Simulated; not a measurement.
An input meant for AlH2Et (C2H7Al) (charge 0, triplet).

```yaml
crystal:
  periodic: [false, false, false]
  atoms:
    - {symbol: Al, position_ang: [1.396497, 2.600430, 1.107182]}
    - {symbol: H, position_ang: [4.405277, 2.624713, 1.134523]}
    - {symbol: H, position_ang: [-0.064593, 5.228264, 0.993305]}
    - {symbol: C, position_ang: [-0.457012, -0.607941, 1.080949]}
    - {symbol: C, position_ang: [-0.810353, -1.662820, -1.598636]}
    - {symbol: H, position_ang: [-2.308044, -0.350765, 1.971867]}
    - {symbol: H, position_ang: [0.556157, -1.995819, 2.237073]}
    - {symbol: H, position_ang: [-1.833106, -3.459653, -1.588326]}
    - {symbol: H, position_ang: [-1.884723, -0.368687, -2.801416]}
    - {symbol: H, position_ang: [0.999881, -2.007702, -2.536521]}
basis:
  gaussian: {orbitals: def2-TZVP}
magnetization: {spin_polarized: true, initial_magnetization: 2}
hamiltonian: {xc: {name: r2SCAN50}, dispersion: d4, pseudopotentials: {relativity: scalar}}
```

```sh
$ dft run in.yaml --threads 4 --pin off --events-out ev --progress --plain --max-ram 3916MiB
```

Shortened log:

```
Functional definition: r2SCAN50
1042 factors; their error is unknown
mean field evaluation 1: about -8758.8826 eV, gradient 1.1e1 eV
mean field evaluation 2: about -8754.0772 eV, gradient 2.6e1 eV
mean field evaluation 4: about -8761.2088 eV, gradient 1.9e0 eV
mean field evaluation 8: about -8761.4958 eV, gradient 1.9e0 eV
mean field evaluation 16: about -8763.9883 eV, gradient 2.3e-1 eV
mean field evaluation 32: about -8756.0846 eV, gradient 1.5e1 eV
mean field evaluation 64: about -8763.8218 eV, gradient 3.7e-6 eV
mean field evaluation 96: about -8753.2724 eV, gradient 1.6e1 eV
mean field evaluation 128: about -8763.6287 eV, gradient 3.7e0 eV
mean field -8764.02351306 eV, -322.0719236363 hartree, gradient 1.3e-5 eV, S^2 5.020018; 9 other end points of the search recorded, 0 dependent functions left out
reference -8764.02352884 eV, -322.0719242162 hartree; 17, 15 occupied and 124, 126 virtual orbitals, 1042 factors
Total energy: -8764.08861764 eV, -322.0743161856 hartree
Relativity: scalar
```

In this input the coordinates are in bohr but typed as ångström. The run converged. The result belongs to that input, not to the species as meant.

The charge 0 triplet is spin-contaminated (final ⟨S²⟩ up to 5.02, 2.00 for a pure state).

Timing: the calculation behind this (10 atoms in its input) took 29 s on 4 threads of Arm Neoverse V2. The host was shared, so the time is rough. The program was a development build.
